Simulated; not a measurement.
```xyz
12

C    -1.654   -0.397   -0.914
O    -0.319   -0.811   -1.121
C     0.608   -0.037   -0.489
O     0.527   -0.287    0.931
C     1.382    0.398    1.681
O     2.193    1.180    1.278
H    -1.782    0.656   -1.193
H    -1.955   -0.531    0.129
H    -2.281   -1.017   -1.552
H     1.598   -0.328   -0.840
H     0.448    1.037   -0.649
H     1.235    0.135    2.739
```

The species carries charge 0 and has multiplicity 1.

Problem. List the PBE/def2-TZVPP orbital energies in eV (the Gaussian-basis code of the program). (Best estimate.)

Solution. The calculation gave: Occupied: -511.83, -511.11, -510.13, -272.25, -271.88, -270.33, -28.32, -26.84, -25.58, -18.83, -16.91, -14.83, -13.46, -12.96, -12.36, -11.45, -11.08, -10.87, -9.65, -9.22, -8.35, -7.52, -7.07, -6.47. Lowest empty: -1.16, 0.52, 1.22, 1.50, 1.68, 1.77, 2.17, 2.62.
